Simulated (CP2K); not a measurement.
**A workflow on CF4 (tetrafluoromethane)**

Aim: energy and forces (PBE/TZVP-MOLOPT-PBE-GTH), then energy and gradient, then energy and gradient, then energy and gradient, then energy and gradient of CF4 (tetrafluoromethane). The setting varied is the starting guess. 

The calculation is run with CP2K 2026.2.

### 1 The structure to begin with

CF4: 5 atoms, total charge 0, spin state singlet. SMILES: `FC(F)(F)F`. The shape is that of a PBE0-D4/def2-TZVP optimisation.

Bond lengths: F1–C2 1.318 Å, C2–F3 1.318 Å, C2–F4 1.318 Å, C2–F5 1.318 Å. Angles: F1–C2–F3 109.5°, F1–C2–F4 109.5°, F1–C2–F5 109.5°, F3–C2–F4 109.5°, F3–C2–F5 109.5°, F4–C2–F5 109.5°.

### 2 Energy and forces at PBE/TZVP-MOLOPT-PBE-GTH (core potential) (run 1)

File gas.inp:

```
&FORCE_EVAL
  METHOD QUICKSTEP
  &DFT
    BASIS_SET_FILE_NAME BASIS_MOLOPT_UZH
    POTENTIAL_FILE_NAME POTENTIAL_UZH
    &QS
      METHOD GPW
      EPS_DEFAULT 1.0E-10
    &END QS
    &MGRID
      CUTOFF 400
      REL_CUTOFF 50
      NGRIDS 4
    &END MGRID
    &POISSON
      PERIODIC NONE
      POISSON_SOLVER MULTIPOLE
    &END POISSON
    &SCF
      SCF_GUESS ATOMIC
      EPS_SCF 1.0E-06
      MAX_SCF 40
      &OT
        MINIMIZER CG
        PRECONDITIONER FULL_ALL
      &END OT
      &OUTER_SCF
        EPS_SCF 1.0E-06
        MAX_SCF 8
      &END OUTER_SCF
    &END SCF
    &XC
      &XC_FUNCTIONAL PBE
      &END XC_FUNCTIONAL
    &END XC
    &PRINT
      &MOMENTS
        PERIODIC F
        REFERENCE COM
        MAX_MOMENT 1
      &END MOMENTS
      &MO_CUBES
        NLUMO 5
        NHOMO -1
        WRITE_CUBE F
      &END MO_CUBES
      &HIRSHFELD OFF
      &END HIRSHFELD
    &END PRINT
  &END DFT
  &SUBSYS
    &CELL
      ABC 9 9 9
      PERIODIC NONE
    &END CELL
    &COORD
      F     -0.850100     0.025300     0.989500
      C      0.010000    -0.014700    -0.008300
      F      1.157500    -0.501300     0.420100
      F     -0.464000    -0.786000    -0.966200
      F      0.196600     1.203000    -0.476700
    &END COORD
    &TOPOLOGY
      &CENTER_COORDINATES
      &END CENTER_COORDINATES
    &END TOPOLOGY
    &KIND F
      BASIS_SET TZVP-MOLOPT-PBE-GTH-q7
      POTENTIAL GTH-PBE-q7
    &END KIND
    &KIND C
      BASIS_SET TZVP-MOLOPT-PBE-GTH-q4
      POTENTIAL GTH-PBE-q4
    &END KIND
  &END SUBSYS
  &PRINT
    &FORCES ON
    &END FORCES
  &END PRINT
&END FORCE_EVAL

&GLOBAL
  PROJECT gas
  RUN_TYPE ENERGY_FORCE
  PRINT_LEVEL MEDIUM
&END GLOBAL
```

Started as:

```sh
OMP_NUM_THREADS=1 cp2k.psmp -i gas.inp -o gas.out
```

Output:

```text
CP2K| version string:                                       CP2K version 2026.2
[...]
 GLOBAL| Method name                                                        CP2K
[...]
 GLOBAL| Run type                                                   ENERGY_FORCE
[...]
 DFT| Spin restricted Kohn-Sham (RKS) calculation                            RKS
 DFT| Multiplicity                                                             1
[...]
 DFT| Charge                                                                   0
[...]
 FUNCTIONAL| PBE:
 QS| Method:                                                                 GPW
[...]
 QS| Density cutoff [a.u.]:                                                200.0
[...]
 QS| Relative density cutoff [a.u.]:                                        25.0
[...]
                             - Atoms:                                          5
[...]
                             - Spherical basis functions:                     85
[...]
 Number of electrons:                                                         32
[...]
     1 OT CG       0.15E+00    1.2     0.13633631      -101.1219655877 -1.01E+02
[...]
    20 OT CG       0.61E-01    1.3     0.00000046      -102.6606386468 -4.12E-11
  *** SCF run converged in    20 steps ***
[...]
  Overlap energy of the core charge distribution:               0.00000002354496
  Self energy of the core charge distribution:               -270.74483357518955
  Core Hamiltonian energy:                                     76.85315199149393
  Hartree energy:                                             111.65289437670663
  Exchange-correlation energy:                                -20.42185146332406
  Total energy:                                              -102.66063864676812
[...]
                     Mulliken Population Analysis
 #  Atom  Element  Kind  Atomic population                           Net charge
       1     F        1          7.158382                             -0.158382
       2     C        2          3.366580                              0.633420
       3     F        1          7.158328                             -0.158328
       4     F        1          7.158415                             -0.158415
       5     F        1          7.158294                             -0.158294
 # Total charge                             32.000000                 -0.000000
[...]
  Dipole moment [Debye]
    X=  0.4619686E-03 Y=  0.1275063E-02 Z=  0.4961588E-03  Total=      0.0014441
[...]
 WARNING : did not converge in ot_eigensolver
 number of iterations          299  exceeded maximum
 current gradient / target gradient   1.2058939545955366E-004  /    1.0000000000000001E-005
[...]
 HOMO - LUMO gap [eV] :   13.166426
[...]
 ENERGY| Total FORCE_EVAL ( QS ) energy [hartree]           -102.660638646779759
 FORCES| Atomic forces [hartree/bohr]
 FORCES|   Atom     x               y               z               |f|
 FORCES|      1 -1.96221062E-02  2.34764356E-03  2.51991662E-02   3.20239982E-02
 FORCES|      2  9.76573583E-05  6.20515654E-05 -3.60391511E-06   1.15759857E-04
 FORCES|      3  2.88569881E-02 -1.10311554E-02  9.84413097E-03   3.24240508E-02
 FORCES|      4 -6.41745440E-03 -1.43648734E-02 -2.41236203E-02   2.88007355E-02
 FORCES|      5  5.18457848E-03  3.07524882E-02 -1.12425245E-02   3.31510142E-02
 FORCES| Sum     8.09966331E-03  7.76615450E-03 -3.26451587E-04
 FORCES| Total atomic force                                       1.12260533E-02
[...]
```

Wall time 47 s (1 thread of Intel Xeon Platinum 8488C (Sapphire Rapids), shared host); peak memory 0.76 GiB.

### 3 Energy and forces at PBE/TZVP-MOLOPT-PBE-GTH (core potential) (run 2)

File job.inp:

```
&GLOBAL
  PROJECT_NAME job
  RUN_TYPE ENERGY_FORCE
  PRINT_LEVEL MEDIUM
&END GLOBAL

&FORCE_EVAL
  METHOD Quickstep
  &DFT
    BASIS_SET_FILE_NAME BASIS_MOLOPT_UZH
    POTENTIAL_FILE_NAME POTENTIAL_UZH
    CHARGE 0
    MULTIPLICITY 1
    &QS
      METHOD GPW
      EPS_DEFAULT 1.0E-10
    &END QS
    &MGRID
      CUTOFF 400
      REL_CUTOFF 50
      NGRIDS 4
    &END MGRID
    &POISSON
      PERIODIC NONE
      POISSON_SOLVER MULTIPOLE
    &END POISSON
    &SCF
      SCF_GUESS CORE
      EPS_SCF 1.0E-06
      MAX_SCF 40
      &OT ON
        MINIMIZER CG
        PRECONDITIONER FULL_ALL
      &END OT
      &OUTER_SCF
        EPS_SCF 1.0E-06
        MAX_SCF 8
      &END OUTER_SCF
    &END SCF
    &XC
      &XC_FUNCTIONAL PBE
      &END XC_FUNCTIONAL
    &END XC
    &PRINT
      &MOMENTS
        PERIODIC F
        REFERENCE COM
        MAX_MOMENT 1
      &END MOMENTS
      &MO_CUBES
        NLUMO 5
        NHOMO -1
        WRITE_CUBE F
      &END MO_CUBES
      &HIRSHFELD OFF
      &END HIRSHFELD
    &END PRINT
  &END DFT
  &SUBSYS
    &CELL
      ABC [angstrom] 9 9 9
      PERIODIC NONE
    &END CELL
    &COORD
      F     -0.850100     0.025300     0.989500
      C      0.010000    -0.014700    -0.008300
      F      1.157500    -0.501300     0.420100
      F     -0.464000    -0.786000    -0.966200
      F      0.196600     1.203000    -0.476700
    &END COORD
    &TOPOLOGY
      &CENTER_COORDINATES
      &END CENTER_COORDINATES
    &END TOPOLOGY
    &KIND F
      BASIS_SET TZVP-MOLOPT-PBE-GTH-q7
      POTENTIAL GTH-PBE-q7
    &END KIND
    &KIND C
      BASIS_SET TZVP-MOLOPT-PBE-GTH-q4
      POTENTIAL GTH-PBE-q4
    &END KIND
  &END SUBSYS
  &PRINT
    &FORCES ON
    &END FORCES
  &END PRINT
&END FORCE_EVAL
```

Started as:

```sh
OMP_NUM_THREADS=1 cp2k.psmp job.inp > job.out
```

Output:

```text
CP2K| version string:                                       CP2K version 2026.2
[...]
 GLOBAL| Method name                                                        CP2K
[...]
 GLOBAL| Run type                                                   ENERGY_FORCE
[...]
 DFT| Spin restricted Kohn-Sham (RKS) calculation                            RKS
 DFT| Multiplicity                                                             1
[...]
 DFT| Charge                                                                   0
[...]
 FUNCTIONAL| PBE:
 QS| Method:                                                                 GPW
[...]
 QS| Density cutoff [a.u.]:                                                200.0
[...]
 QS| Relative density cutoff [a.u.]:                                        25.0
[...]
                             - Atoms:                                          5
[...]
                             - Spherical basis functions:                     85
[...]
 Number of electrons:                                                         32
[...]
     1 OT CG       0.15E+00    1.3     0.79442633       -44.7999076465 -4.48E+01
[...]
    29 OT CG       0.12E+00    1.3     0.00000073      -102.6606386467 -9.48E-11
  *** SCF run converged in    29 steps ***
[...]
  Overlap energy of the core charge distribution:               0.00000002354496
  Self energy of the core charge distribution:               -270.74483357518955
  Core Hamiltonian energy:                                     76.85317165488829
  Hartree energy:                                             111.65287704162809
  Exchange-correlation energy:                                -20.42185379157902
  Total energy:                                              -102.66063864670724
[...]
                     Mulliken Population Analysis
 #  Atom  Element  Kind  Atomic population                           Net charge
       1     F        1          7.158384                             -0.158384
       2     C        2          3.366571                              0.633429
       3     F        1          7.158331                             -0.158331
       4     F        1          7.158418                             -0.158418
       5     F        1          7.158296                             -0.158296
 # Total charge                             32.000000                 -0.000000
[...]
  Dipole moment [Debye]
    X=  0.4675172E-03 Y=  0.1289158E-02 Z=  0.4996929E-03  Total=      0.0014595
[...]
 WARNING : did not converge in ot_eigensolver
 number of iterations          299  exceeded maximum
 current gradient / target gradient   1.1978508331970519E-004  /    1.0000000000000001E-005
[...]
 HOMO - LUMO gap [eV] :   13.166421
[...]
 ENERGY| Total FORCE_EVAL ( QS ) energy [hartree]           -102.660638646728927
 FORCES| Atomic forces [hartree/bohr]
 FORCES|   Atom     x               y               z               |f|
 FORCES|      1 -1.96225616E-02  2.34778505E-03  2.51997449E-02   3.20247429E-02
 FORCES|      2  9.78216633E-05  6.19311848E-05 -4.14828245E-06   1.15852310E-04
 FORCES|      3  2.88573368E-02 -1.10312314E-02  9.84431763E-03   3.24244437E-02
 FORCES|      4 -6.41753280E-03 -1.43649325E-02 -2.41238741E-02   2.88009950E-02
 FORCES|      5  5.18459761E-03  3.07526037E-02 -1.12424916E-02   3.31511132E-02
 FORCES| Sum     8.09966177E-03  7.76615603E-03 -3.26451489E-04
 FORCES| Total atomic force                                       1.12260532E-02
[...]
```

Wall time 65 s (1 thread of Intel Xeon Platinum 8488C (Sapphire Rapids), shared host); peak memory 0.75 GiB.

Runs 3 to 4 aren't shown in full; the table further down has their settings and results.

### 4 Energy and gradient at PBE/TZVP-MOLOPT-PBE-GTH (core potential) (run 5)

File gas.inp:

```
&GLOBAL
   PROJECT gas
   RUN_TYPE ENERGY_FORCE
   PRINT_LEVEL MEDIUM
&END GLOBAL

&FORCE_EVAL
   METHOD QUICKSTEP
   &DFT
      BASIS_SET_FILE_NAME BASIS_MOLOPT_UZH
      POTENTIAL_FILE_NAME POTENTIAL_UZH
      CHARGE 0
      MULTIPLICITY 1
      &QS
         METHOD GPW
         EPS_DEFAULT 1.0E-10
      &END QS
      &MGRID
         CUTOFF 400
         REL_CUTOFF 50
         NGRIDS 4
      &END MGRID
      &POISSON
         PERIODIC NONE
         POISSON_SOLVER MULTIPOLE
      &END POISSON
      &SCF
         SCF_GUESS EHT
         EPS_SCF 1.0E-06
         MAX_SCF 40
         &OT ON
            MINIMIZER CG
            PRECONDITIONER FULL_ALL
         &END OT
         &OUTER_SCF
            EPS_SCF 1.0E-06
            MAX_SCF 8
         &END OUTER_SCF
      &END SCF
      &XC
         &XC_FUNCTIONAL PBE
         &END XC_FUNCTIONAL
      &END XC
      &PRINT
         &MOMENTS
            PERIODIC F
            REFERENCE COM
            MAX_MOMENT 1
         &END MOMENTS
         &MO_CUBES
            NLUMO 5
            NHOMO -1
            WRITE_CUBE F
         &END MO_CUBES
         &HIRSHFELD OFF
         &END HIRSHFELD
      &END PRINT
   &END DFT
   &SUBSYS
      &CELL
         ABC [angstrom] 9 9 9
         PERIODIC NONE
      &END CELL
      &COORD
         F     -0.850100     0.025300     0.989500
         C      0.010000    -0.014700    -0.008300
         F      1.157500    -0.501300     0.420100
         F     -0.464000    -0.786000    -0.966200
         F      0.196600     1.203000    -0.476700
      &END COORD
      &TOPOLOGY
         &CENTER_COORDINATES
         &END CENTER_COORDINATES
      &END TOPOLOGY
      &KIND F
         BASIS_SET TZVP-MOLOPT-PBE-GTH-q7
         POTENTIAL GTH-PBE-q7
      &END KIND
      &KIND C
         BASIS_SET TZVP-MOLOPT-PBE-GTH-q4
         POTENTIAL GTH-PBE-q4
      &END KIND
   &END SUBSYS
   &PRINT
      &FORCES ON
      &END FORCES
   &END PRINT
&END FORCE_EVAL
```

Started as:

```sh
OMP_NUM_THREADS=1 cp2k.psmp -i gas.inp > gas.out 2>&1
```

Output:

```text
CP2K| version string:                                       CP2K version 2026.2
 CP2K| Input file name                                                   gas.inp

[... 165 lines left out ...]
 POISSON| Solver                                             MULTIPOLE (Bloechl)
 POISSON| Periodicity                                                       NONE

 EEQ| Molecular solver time[s]                                             0.000

 *******************************************************************************
 *   ___                                                                       *
 *  /   \                                                                      *
 * [ABORT]                                                                     *
 *  \___/               DDAP charges work only with GPW/GAPW code.             *
 *    |                                                                        *
 *  O/|                                                                        *
 * /| |                                                                        *
 * / \                                                     cp_ddapc_util.F:114 *
 *******************************************************************************

 ===== Routine Calling Stack =====

           10 cp_ddapc_init
            9 qs_env_update_s_mstruct
            8 qs_energies_init_hamiltonians
            7 calculate_eht_guess
            6 calculate_first_density_matrix
            5 scf_env_initial_rho_setup
            4 init_scf_run
            3 qs_energies
            2 qs_forces
            1 CP2K
```

Run time: 2.5 s. Hardware: 1 thread of Intel Xeon Platinum 8488C (Sapphire Rapids), shared host; peak memory 0.51 GiB.

The job stopped with an error part of the way.

### 5 All runs side by side

| run | starting guess | energy (Eh) | dipole moment (D) | HOMO energy (eV) | LUMO energy (eV) | wall time |
| --- | --- | --- | --- | --- | --- | --- |
| 1 | atomic | -102.660639 | 0.00 | -10.37 | 2.79 | 47 s |
| 2 | core | -102.660639 | 0.00 | -10.37 | 2.79 | 65 s |
| 3 | random | -102.660639 | 0.00 | -10.37 | 2.79 | 1.7 min |
| 4 | mopac | -102.660639 | 0.00 | -10.37 | 2.79 | 39 s |
| 5 | eht | refused | – | – | – | 2.5 s |

### 6 What came out

```
                                     quantity          value
 run 4, PBE/TZVP-MOLOPT-PBE-GTH: total energy  -102.66064 Eh
run 4, PBE/TZVP-MOLOPT-PBE-GTH: dipole moment         0.00 D
  run 4, PBE/TZVP-MOLOPT-PBE-GTH: HOMO energy      -10.37 eV
  run 4, PBE/TZVP-MOLOPT-PBE-GTH: LUMO energy        2.79 eV
run 4, PBE/TZVP-MOLOPT-PBE-GTH: HOMO–LUMO gap       13.17 eV
```

What this shows: Of the runs within 0.1 mEh of the first, run 4 is fastest: 39 s against 47 s. All runs together took 4.3 min, the longest 1.7 min. 1 of the 5 runs did not end normally.
